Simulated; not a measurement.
A substitution series on C: NH2 to OH

On one C centre that keeps H, n of the NH2 ligands are replaced by OH. The HOMO–LUMO gap y in eV at wB97M-V/def2-TZVPP. Shapes, held fixed at every level: PBE0-D4/def2-TZVP. Flexible molecules stand in one conformer, not always the lowest. Programs: an electronic-structure code.

| molecule | n | y (eV) |
| --- | --- | --- |
| CH7N3 | 0 | 11.54 |
| CH6N2O | 1 | 11.75 |
| CH5NO2 | 2 | ? |
| CH4O3 | 3 | 13.57 |

Problem. Fit y = c + s·n to the known rows and predict CH5NO2.

Solution. 
1. Means of the 3 rows: n = 1.33333, y = 12.287.
2. Σ(Δn)² = 4.6667, Σ(Δn·Δy) = 3.3133, so the slope is 3.3133/4.6667 = 0.70999.
3. Intercept: 12.287 − (0.70999) × 1.33333 = 11.340. The largest residual of the fit is 0.30.
4. CH5NO2: 11.340 + (0.70999) × 2 = 12.76 eV.

The run gave 12.47 eV, so the prediction is off by +0.29 eV, within the scatter of the fit. The step per swap changes from +0.21 to +1.10 eV along the series, so a line misses the bend. Other levels give for CH5NO2: r2SCAN-D4/def2-TZVPP 7.40; PBE0-D4/def2-TZVPP 8.64; r2SCAN0-D4/def2-TZVPP 9.42 eV. Orbital gaps aren't excitation energies, and the LUMO depends on the basis.

Run times: 16 timed runs behind this (inputs of 8 to 11 atoms) took 1.9 to 9.5 s of wall time each (median 3.5 s), on 2 threads of various AMD EPYC and Arm Neoverse processors. The hosts were shared with other jobs. The program was a development build.
